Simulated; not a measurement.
What a trial cell of YN₂ relaxes into

Method: DFT PBE, scalar-relativistic, plane waves, PAW. Cutoff 420 eV, Γ-centred k mesh, Gaussian smearing, collinear spin, first started from parallel moments.

The start puts YN₂ on the anatase structure type (I4_1/amd, No. 141), with Y in place of Ti, N in place of O, at a guessed volume.

```yaml
crystal:
  lattice:
    - [-2.03945, 2.03945, 5.12637]
    - [2.03945, -2.03945, 5.12637]
    - [2.03945, 2.03945, -5.12637]
  atoms:
    - { symbol: Y, position: [0.00000, 0.00000, 0.00000] }
    - { symbol: Y, position: [0.75000, 0.25000, 0.50000] }
    - { symbol: N, position: [0.20660, 0.20660, 0.00000] }
    - { symbol: N, position: [0.95660, 0.45660, 0.50000] }
    - { symbol: N, position: [0.54340, 0.04340, 0.50000] }
    - { symbol: N, position: [0.79340, 0.79340, 0.00000] }
```

Steps on the 6×6×6 mesh (6 atoms). 9 of 10 steps are shown, and the free energy counts from the last. Trial steps that were taken back and renewals of the plane-wave basis can be among the rows.

```
step  ΔF (meV/atom) V (Å³/atom) P (GPa) largest force component (eV/Å)
   1          569.0        14.21    40.65                           0.496
   2          237.2        16.02    21.45                           0.274
   3           68.9        18.30     4.34                           0.062
   4           55.6        19.03     1.03                           0.045
   5           55.0        19.30    -0.23                           0.024
   7            6.8        19.25     2.70                           0.001
   8            2.1        19.95    -0.04                           0.008
   9            1.6        19.95     0.02                           0.001
  10            0.0        19.95     0.04                           0.001
```

A final relaxation ran on a 12×12×12 mesh. The relaxed crystal, I4_1/amd (No. 141):

```
Y N
1.0
    -2.22171    2.22171    6.04649
     2.22171   -2.22171    6.04649
     2.22171    2.22171   -6.04649
Y N
2 4
Direct
  0.00000 0.00000 0.00000
  0.75000 0.25000 0.50000
  0.19745 0.19745 0.00000
  0.94745 0.44745 0.50000
  0.55255 0.05255 0.50000
  0.80255 0.80255 0.00000
```

| Property | Result |
| --- | --- |
| Volume per atom | 19.90 Å³ |
| Density | 3.25 g/cm³ |
| Energy over the elements | 0.60 eV/atom |
| Gap on the 12×12×12 mesh | 0 eV (a metal) |
| Net moment per atom | 1.00 μB |
| Largest site moment | 1.25 μB |

The zero of energy is the elements' standard structures at the same level (N₂ as a molecule); no fitted shifts are applied.

The final run used a 12×12×12 mesh on its 6-atom cell and 0.10 eV smearing. The k mesh leaves about 4 meV/atom of noise in metals.

A structure relaxed within its symmetry needn't be a true minimum.

Cost: 3 runs of about 7.2 core-minutes in all, on Intel Xeon Platinum 8259CL (Skylake/Cascade Lake) (shared hosts).